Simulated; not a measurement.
in.yaml

```yaml
crystal:
  periodic: [false, false, false]
  atoms:
    - {symbol: B, position_ang: [0.000000, 0.000000, 0.000000]}
    - {symbol: O, position_ang: [0.000000, 0.000000, 1.200581]}
basis:
  gaussian: {orbitals: def2-mTZVP}
total_charge: 1
magnetization: {spin_polarized: false}
correlation: {method: bccd, electrons: all}
scf: {lower_state_search: off}
```

```sh
$ dft run in.yaml --threads 1 --pin off --events-out ev --progress --plain --max-ram 2393MiB
```

The program prints:

```
these checks for a lower state are left out or cut short: stability, starts, cluster_reference, orbital_swaps, neighbouring_geometries, increment
387 factors; integrals over basis functions are off by at most 5.4e-4 eV
mean field evaluation 1: about -2682.1083 eV, gradient 8.5e1 eV
mean field evaluation 2: about -2682.1128 eV, gradient 8.5e1 eV
mean field evaluation 4: about -2695.1716 eV, gradient 1.2e1 eV
mean field evaluation 8: about -2695.6833 eV, gradient 6.8e-1 eV
mean field evaluation 16: about -2695.6920 eV, gradient 1.8e-6 eV
mean field -2695.69196951 eV, -99.0648526739 hartree, gradient 1.8e-6 eV, S^2 0.000000; 0 other end points of the search recorded, 0 dependent functions left out
reference -2695.69196951 eV, -99.0648526739 hartree; 6, 6 occupied and 37, 37 virtual orbitals, 387 factors
second order -8.45887819 eV of doubles, -0.00000000 eV of singles
cycle   1  -7.60841387 eV  change    8.5e-1 eV  update   1.5e-1
cycle   2  -8.10799607 eV  change   -5.0e-1 eV  update   9.8e-2
cycle   3  -8.22136495 eV  change   -1.1e-1 eV  update   4.0e-2
cycle   4  -8.21910565 eV  change    2.3e-3 eV  update   2.4e-2
cycle   5  -8.20481715 eV  change    1.4e-2 eV  update   1.0e-2
cycle   6  -8.20819888 eV  change   -3.4e-3 eV  update   6.4e-3
cycle   7  -8.19716135 eV  change    1.1e-2 eV  update   2.2e-3
cycle   8  -8.19560596 eV  change    1.6e-3 eV  update   7.4e-4
cycle   9  -8.19615855 eV  change   -5.5e-4 eV  update   1.8e-4
cycle  10  -8.19579748 eV  change    3.6e-4 eV  update   1.0e-4
cycle  11  -8.19564828 eV  change    1.5e-4 eV  update   1.8e-5
cycle  12  -8.19566368 eV  change   -1.5e-5 eV  update   6.2e-6
cycle  13  -8.19566545 eV  change   -1.8e-6 eV  update   1.9e-6
Total energy: -2703.88763497 eV, -99.3660378241 hartree
Checks for a lower state left out: stability, starts, cluster_reference, orbital_swaps, neighbouring_geometries, increment
```

Ran on 1 thread of Arm Neoverse V1, shared host: 0.48 s wall, 0.15 GiB peak host memory.
